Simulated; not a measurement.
Reaction: C2H2 (acetylene, SMILES C#C) → C2H (SMILES [C]#C, doublet) + H (doublet) (the C-H bond breaks)
Each species at its own B3LYP-D3(BJ)/def2-TZVP minimum.

Quantity: bond dissociation energy (enthalpy at 298 K, B3LYP-D3(BJ) rigid-rotor harmonic-oscillator terms), in kJ/mol. Open shells are spin-unrestricted; no spin-orbit coupling. CBS(X,Y): correlation extrapolated as X^-3, Hartree-Fock from the larger set (Q,5: extrapolated as (X+1)exp(-9√X)). A bracket is a step between two methods taken in the basis named. Functionals run without relativity, which enters their misses. '+ core + X2C': CCSD(T) terms for core correlation (cc-pwCVTZ) and scalar relativity (cc-pVTZ-DK). Where a partner has so few electrons that a lower coupled-cluster level is exact, that level stands in. The UHF reference of C2H ([C]#C, doublet) is spin-contaminated (<S^2> up to 0.36 over the pure value in the sets run).

CCSD(T)/CBS(cc-pVQZ,cc-pV5Z) + [CCSDT(Q) - CCSD(T)]/cc-pVTZ + [CCSDTQ - CCSDT(Q)]/cc-pVDZ + core + X2C gives 556.5 kJ/mol.

Task: What does PBE/def2-TZVPD give here, and how do the other levels compare?

Result: PBE gives 549.5 kJ/mol, 7.0 kJ/mol below it. Differences of the others: r2SCAN/def2-TZVPD -14.7; B3LYP/def2-TZVPD 3.6; PBE0/def2-TZVPD -7.7; CCSD(T)/CBS(cc-pVQZ,cc-pV5Z) + core + X2C 3.6 kJ/mol. Nearer than PBE: B3LYP/def2-TZVPD, CCSD(T)/CBS(cc-pVQZ,cc-pV5Z) + core + X2C.
